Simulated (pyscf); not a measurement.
# Four-centre exchange: `[GeH3][AsH2]` + `[GaH3]` → `[GaH2][AsH][GeH3]` + `[H][H]`

Gas phase, singlet surface, charge 0. Bonds broken: As1–H3, Ga8–H9. Bonds formed: As1–Ga8, H3–H9. PySCF, gas phase, ωB97X-D3(BJ)/def2-SVP geometries.

Transition state (Å):

```xyz
11

As    -0.5941    -1.1741    -0.0715
Ge     0.5250     0.6091     1.0823
H     -1.7449    -0.6655    -1.4073
H     -1.6125    -1.4407     1.0188
H      1.3523    -0.0047     2.2250
H     -0.4493     1.6463     1.6664
H      1.4564     1.2893     0.0721
Ga    -2.1131     0.9184    -0.7794
H     -2.5047    -0.1145    -2.0782
H     -3.2906     0.9605     0.2223
H     -1.0996     1.9628    -1.3148
```

One imaginary mode, 1273i cm⁻¹; descent along it reached the two sides named, in the forms told below.

```csv
bond,change,reactant side (Å),saddle,product side
As1–H3,breaks,1.530,1.835,3.4
Ga8–H9,breaks,1.570,1.705,2.599
As1–Ga8,forms,3.3,2.7,2.401
H3–H9,forms,2.476,1.154,0.763
```

Electronic energies relative to the separated reactants (kJ/mol):

```json
[
 {"level": "ωB97X-D3(BJ)/def2-TZVP", "barrier": "53.8", "reaction energy": "-77.3", "reverse barrier": "131.1"},
 {"level": "PBE/def2-TZVP", "barrier": "44.6", "reaction energy": "-56.0", "reverse barrier": "100.6"},
 {"level": "r²SCAN/def2-TZVP", "barrier": "44.0", "reaction energy": "-60.0", "reverse barrier": "104.0"},
 {"level": "B3LYP-D3(BJ)/def2-TZVP", "barrier": "67.1", "reaction energy": "-48.2", "reverse barrier": "115.3"},
 {"level": "PBE0-D3(BJ)/def2-TZVP", "barrier": "46.9", "reaction energy": "-58.6", "reverse barrier": "105.5"},
 {"level": "M06-2X/def2-TZVP", "barrier": "62.2", "reaction energy": "-67.0", "reverse barrier": "129.2"},
 {"level": "ωB97M-D3(BJ)/def2-TZVP", "barrier": "79.1", "reaction energy": "-44.0", "reverse barrier": "123.1"},
 {"level": "HF/def2-TZVP", "barrier": "163.7", "reaction energy": "-6.6", "reverse barrier": "170.3"}
]
```

With ωB97M-D3(BJ)/def2-TZVP energies and thermal terms (ideal gas, 1 atm, RRHO with modes under 100 cm⁻¹ raised to 100, one conformer, R ln 2 for chiral ones without a mode under 150 cm⁻¹), in kJ/mol:

```tsv
T (K)	ΔH‡	ΔG‡	ΔH	ΔG
298	80.1	125.9	-45.3	-35.1
600	81.4	171.9	-39.9	-27.0
900	84.0	216.6	-36.5	-21.3
1200	86.9	260.4	-34.5	-16.5
```

On the reactant side the descent ends in a complex, 28.2 kJ/mol under the separated species and 81.9 kJ/mol under the saddle at ωB97X-D3(BJ)/def2-TZVP. On the product side the descent ends in an adduct with a Ga–Ge contact, 6.9 kJ/mol under the separated species and 138.0 kJ/mol under the saddle at ωB97X-D3(BJ)/def2-TZVP. At the saddle there is also a short Ga–H contact that neither side keeps. The separate H₂Ga–AsH–GeH₃ molecule is folded, with a short Ga–Ge contact; this is no ordinary dative bond, as the germanium of GeH₃ has no lone pair. One saddle was located; it need not be the lowest between these sides. Elements up to Kr have no core potential and no relativistic terms here.
